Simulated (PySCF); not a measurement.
From one molecule to another.

First species: C5H11N.
SMILES: `C=CCNCC`

Second species: C4H9P2 (charge +1).
SMILES: `C#C[P@@H+](C)CP`

Levels: wB97X-D/def2-SVPD for HOMO energy, LUMO energy, HOMO–LUMO gap, static isotropic polarisability and electronic spatial extent ⟨r²⟩ about the centre of nuclear charge; TDDFT wB97X-D/def2-SVPD for lowest singlet excitation; TDA wB97X-D/def2-SVPD for lowest triplet excitation (Tamm–Dancoff); GFN2-xTB for rotational constant A and rotational constant C. Geometries: GFN2-xTB. Each structure is a single optimised conformer of the isolated species, non-relativistic unless stated. Electronic properties by PySCF.

Dipoles, sizes and rotational constants follow the conformer. The torsions of the flexible species, by atom-mapped SMILES:
- `[CH2:1]=[CH:2][CH2:3][NH:4][CH2:5][CH3:6]`: C1–C2–C3–N4 -114°, C2–C3–N4–C5 -70°, C3–N4–C5–C6 -174°
- `[CH:1]#[C:2][P@@H+:3]([CH3:4])[CH2:5][PH2:6]`: C2–P3–C5–P6 174°, H–P6–C5–P3 -169°, H–P6–C5–P3 97°

```
                                                         property    column X    column Y
                                                      HOMO energy   -13.79 eV    -8.23 eV
                                                      LUMO energy    -3.54 eV     1.99 eV
                                                    HOMO–LUMO gap    10.25 eV    10.22 eV
                                        lowest singlet excitation     6.00 eV     5.88 eV
                         lowest triplet excitation (Tamm–Dancoff)     4.98 eV     4.59 eV
                                  static isotropic polarisability     89.0 au     72.2 au
electronic spatial extent ⟨r²⟩ about the centre of nuclear charge  1123 bohr²   881 bohr²
                                            rotational constant A   4.855 GHz  10.643 GHz
                                            rotational constant C   1.001 GHz   1.452 GHz
```

(1) Which column belongs to which species?

(2) How does each property change from the first species to the second?

Answers

(1) Column X is the second species and column Y the first. The first has 17 atoms and 48 electrons, the second 15 and 62; their charges are 0 and +1, their HOMO energies -8.23 eV and -13.79 eV.

(2) HOMO energy -5.56 eV; LUMO energy -5.53 eV; HOMO–LUMO gap +0.03 eV; lowest singlet excitation +0.12 eV; lowest triplet excitation (Tamm–Dancoff) +0.39 eV; static isotropic polarisability +16.8 au; electronic spatial extent ⟨r²⟩ about the centre of nuclear charge +242 bohr²; rotational constant A -5.788 GHz; rotational constant C -0.451 GHz.

On the first: The 8 singlets span 5.88 to 8.21 eV, and their oscillator strengths add up to 0.66. S1 lies 4.34 eV below the HOMO–LUMO gap; its leading configuration is HOMO→LUMO, weight 0.95.

On the second: No computed singlet falls in the visible range (750 to 380 nm, 1.65 to 3.26 eV); S1 lies 2.74 eV above its blue end. The 8 singlets span 6.00 to 7.75 eV, and their oscillator strengths add up to 0.20.

Run times: of two timed runs behind this (TDDFT wB97X-D/def2-SVPD; inputs of 15 to 17 atoms), the shorter needed 35 s of wall time and the longer 70 s, on one thread of Arm Neoverse N1 (where recorded). Some hosts were shared with other jobs, which can slow a run.
